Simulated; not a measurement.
**Lattice energy of benzene C₆H₆ at several levels of theory**

No measured value is used here.

| level (code) | value (kJ/mol) |
|---|---|
| PBE | 11 |
| PBEsol | 15 |
| PBE-D3(BJ) | (withheld) |
| PBE-D4 | 51 |
| r²SCAN-D4 | 52 |
| PBE0-D3(BJ) | (withheld) |
| r²SCAN0-D4 | 53 |

### Question
What belongs in the gaps?

### Answer

- PBE-D3(BJ), value (kJ/mol): 55
- PBE0-D3(BJ), value (kJ/mol): 58

PBE, PBEsol: the cell comes from a level without a dispersion term, which matters for the spacing of layers, chains or molecules. Values are at the level's own equilibrium cell; r²SCAN0-D4 at the r²SCAN-D4 cell. The program's density-functional and Hartree–Fock values are scalar-relativistic unless marked +SOC, with PAW data made under PBE.
